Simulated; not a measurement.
The gradient vanishes at this geometry of BCl3 (point group D3h).

```xyz
4

B      0.0000     0.0000     0.0000
Cl     1.6723    -0.2471    -0.4462
Cl    -0.6186    -0.6836     1.4855
Cl    -1.0537     0.9307    -1.0393
```
Charge 0, spin multiplicity 1.

Task: A frequency calculation with PBE/def2-TZVP, unrestricted as run follows. What does it show?

Result: Minimum. Vibrational wavenumbers (cm⁻¹): 245, 245, 442, 460, 938, 938. No other multiplicity that converged ends lower. At this point <S²> = 0.00.
